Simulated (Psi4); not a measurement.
**C4H8 (1-butene): wB97X/6-31G(d) (spherical functions)**

What is the energy change on altering one bond length of C4H8 (1-butene) at wB97X/6-31G* (spherical functions)? 

Program for the calculation: Psi4 1.11.

### 1 The structure to begin with

C4H8 has 12 atoms, charge 0, and is taken as a singlet. As SMILES, `C=CCC`. Geometry: relaxed at PBE0-D4/def2-TZVP. This is one conformer, not always the lowest.

Bond lengths: C1–C2 1.325 Å, C2–C3 1.492 Å, C3–C4 1.525 Å, C1–H5 1.086 Å, C1–H6 1.084 Å, C2–H7 1.090 Å, C3–H8 1.094 Å, C3–H9 1.097 Å, C4–H10 1.093 Å, C4–H11 1.092 Å, C4–H12 1.092 Å. Some angles: C1–C2–C3 125.3°, C2–C3–C4 112.5°, C1–C2–H7 118.9°, C3–C2–H7 115.8°, C2–C1–H5 121.3°, C2–C1–H6 121.7°, C2–C3–H8 109.5°, C2–C3–H9 109.0°, C4–C3–H8 110.2°, C4–C3–H9 108.9°.

### 2 Energy and forces at wB97X/6-31G(d) (spherical functions)

The input, input.inp:

```
memory 1600 MB

molecule m {
  C     -0.19426385     3.59992827     1.05975841
  C      0.61926325     1.68128933    -0.32937926
  C     -0.84281785    -0.66612846    -0.87966751
  C      0.48792729    -3.03905755     0.06840809
  H     -2.06528168     3.58896786     1.90314318
  H      0.96924053     5.25022609     1.40274370
  H      2.51333575     1.76708290    -1.13326876
  H     -2.72555199    -0.51929674    -0.03703863
  H     -1.12060759    -0.82562134    -2.92794166
  H      2.36820478    -3.22122715    -0.76817367
  H      0.71847387    -2.98387755     2.11894990
  H     -0.58260256    -4.73697648    -0.41347208
  units bohr
  symmetry c1
}

set {
  basis 6-31G*
  puream true
  e_convergence 1e-09
  d_convergence 1e-08
  scf_type pk
  dft_radial_points 99
  dft_spherical_points 590
}

energy_value, wavefunction = gradient('wb97x', return_wfn=True)
```

Run with:

```bash
$ psi4 -i input.inp -o input.out -n 1
```

input.out:

```text
[...]
  Running in c1 symmetry.
[...]
  Nuclear repulsion =  117.580101145609106
[...]
  Multiplicity = 1
[...]
  Nalpha       = 16
  Nbeta        = 16
[...]
    Number of basis functions: 72
[...]
   @RKS iter   1:  -157.02524034964003   -7.01301e-01   6.93702e-03 DIIS/ADIIS
[...]
   @RKS iter  11:  -157.16914781215570   -5.51381e-12   5.06200e-09 DIIS
[...]
    Orbital Energies [Eh]
    ---------------------
    Doubly Occupied:
       1A    -10.260944     2A    -10.258705     3A    -10.248793
       4A    -10.248267     5A     -0.929267     6A     -0.852548
       7A     -0.746533     8A     -0.667303     9A     -0.579773
      10A     -0.547609    11A     -0.530005    12A     -0.481517
      13A     -0.474226    14A     -0.439598    15A     -0.429786
      16A     -0.349369
[...]
  @RKS Final Energy:  -157.16914781215570
   => Energetics <=
    Nuclear Repulsion Energy =            117.5801011456091061
    One-Electron Energy =                -442.3975720739392159
    Two-Electron Energy =                 184.3984610531356054
    DFT Exchange-Correlation Energy =     -16.7501379369611882
    Empirical Dispersion Energy =           0.0000000000000000
    VV10 Nonlocal Energy =                  0.0000000000000000
    Total Energy =                       -157.1691478121556997
[...]
 Multipole Moments:
 ------------------------------------------------------------------------------------
     Multipole            Electronic (a.u.)      Nuclear  (a.u.)        Total (a.u.)
 ------------------------------------------------------------------------------------
 L = 1.  Multiply by 2.5417464519 to convert [e a0] to [Debye]
 Dipole X            :          0.0327353           -0.0276111            0.0051242
 Dipole Y            :          1.9371142           -2.0526920           -0.1155778
 Dipole Z            :         -0.1855734            0.1302698           -0.0553036
 Magnitude           :                                                    0.1282302
[...]
  -Total Gradient:
     Atom            X                  Y                   Z
    ------   -----------------  -----------------  -----------------
       1        0.001146197709    -0.002202424238    -0.001702020813
       2       -0.004050027290    -0.001211817784     0.000788099914
       3        0.003020462806     0.001977208522     0.002553720569
       4       -0.000492589848     0.001499722671    -0.000720422938
       5        0.001800442775    -0.000307985856    -0.000977292880
       6       -0.000927812353    -0.001905110400    -0.000565869596
       7       -0.001671691059     0.000072565145     0.000782746368
       8        0.001878125391     0.000111820070    -0.000831411774
       9        0.000529196528     0.000239641239     0.001481875829
      10       -0.001953681660     0.000158523118     0.000910761356
      11       -0.000245528595    -0.000094074286    -0.002093184130
      12        0.000970507103     0.001676407483     0.000371163742
[...]
```

It took 39 s on 1 thread of Intel Xeon Platinum 8259CL at 2.50GHz (Skylake/Cascade Lake), shared host; peak memory 0.94 GiB.

### 3 The distorted shape: the energy at wB97X/6-31G(d) (spherical functions)

The input, run.py:

```python
import psi4

psi4.set_memory('1600 MB')
psi4.set_num_threads(1)
psi4.core.set_output_file('psi4.out', False)

mol = psi4.geometry("""
0 1
C      0.196107     1.881689     0.427022
C      0.626607     0.866389    -0.308078
C     -0.147093    -0.375811    -0.599278
C      0.557107    -1.631511    -0.097578
H     -0.793993     1.875889     0.873322
H      0.811807     2.754989     0.608522
H      1.628907     0.911789    -0.733478
H     -1.442300    -0.274800    -0.019600
H     -0.294093    -0.460211    -1.683178
H      1.552107    -1.727911    -0.540278
H      0.679107    -1.602311     0.987522
H     -0.009393    -2.530011    -0.352578
symmetry c1
""")

options = {'reference': 'rks', 'puream': True, 'e_convergence': 1e-09, 'd_convergence': 1e-08, 'scf_type': 'pk', 'dft_radial_points': 99, 'dft_spherical_points': 590}
psi4.set_options(options)

e_tot, wfn = psi4.energy('wb97x/6-31G*', molecule=mol, return_wfn=True)
psi4.oeprop(wfn, 'LOWDIN_CHARGES', 'WIBERG_LOWDIN_INDICES', 'MAYER_INDICES')
print('E =', round(e_tot, 9))
```

Run with:

```bash
$ python run.py
```

psi4.out:

```text
[...]
  Running in c1 symmetry.
[...]
  Nuclear repulsion =  116.438711329188152
[...]
  Multiplicity = 1
[...]
  Nalpha       = 16
  Nbeta        = 16
[...]
    Number of basis functions: 72
[...]
   @RKS iter   1:  -156.98079642458180   -8.15746e-01   6.99516e-03 ADIIS/DIIS
[...]
   @RKS iter  12:  -157.13223265517547   -1.13687e-12   2.74672e-09 DIIS
[...]
    Orbital Energies [Eh]
    ---------------------
    Doubly Occupied:
       1A    -10.291250     2A    -10.264090     3A    -10.252344
       4A    -10.249778     5A     -0.927102     6A     -0.853619
       7A     -0.743286     8A     -0.658177     9A     -0.579911
      10A     -0.541513    11A     -0.528672    12A     -0.484662
      13A     -0.474596    14A     -0.435021    15A     -0.409255
      16A     -0.351199
[...]
  @RKS Final Energy:  -157.13223265517547
   => Energetics <=
    Nuclear Repulsion Energy =            116.4387113291881519
    One-Electron Energy =                -440.0866639614442306
    Two-Electron Energy =                 183.1923164553845140
    DFT Exchange-Correlation Energy =     -16.6765964783038996
    Empirical Dispersion Energy =           0.0000000000000000
    VV10 Nonlocal Energy =                  0.0000000000000000
    Total Energy =                       -157.1322326551754713
[...]
 Multipole Moments:
 ------------------------------------------------------------------------------------
     Multipole            Electronic (a.u.)      Nuclear  (a.u.)        Total (a.u.)
 ------------------------------------------------------------------------------------
 L = 1.  Multiply by 2.5417464519 to convert [e a0] to [Debye]
 Dipole X            :          0.4155025           -0.2675282            0.1479743
 Dipole Y            :          1.9173284           -2.0339815           -0.1166531
 Dipole Z            :         -0.3257423            0.2376464           -0.0880959
 Magnitude           :                                                    0.2080030
[...]
```

On the terminal:

```text
E = -157.132232655
```

Wall time 32 s (1 thread of Intel Xeon Platinum 8259CL at 2.50GHz (Skylake/Cascade Lake), shared host); peak memory 0.94 GiB.

### 4 What came out

Level: wB97X/6-31G* (spherical functions).

| quantity | value |
| --- | --- |
| first shape: total energy | -157.16915 Eh |
| first shape: dipole moment | 0.33 D |
| first shape: HOMO energy | -9.51 eV |
| first shape: LUMO energy | 3.26 eV |
| first shape: HOMO–LUMO gap | 12.77 eV |
| first shape: largest force on an atom | 0.227 eV/Å |
| distorted shape: total energy | -157.13223 Eh |
| distorted shape: dipole moment | 0.53 D |
| distorted shape: HOMO energy | -9.56 eV |
| distorted shape: LUMO energy | 3.21 eV |
| distorted shape: HOMO–LUMO gap | 12.76 eV |
| energy change with the C3–H8 bond stretched from 1.094 to 1.423 Å | 1.005 eV |

**Reading.** With the C3–H8 bond stretched from 1.094 to 1.423 Å the energy rises by 1.00 eV (23 kcal/mol). The first shape isn't relaxed at this level, so the change isn't measured from a minimum.
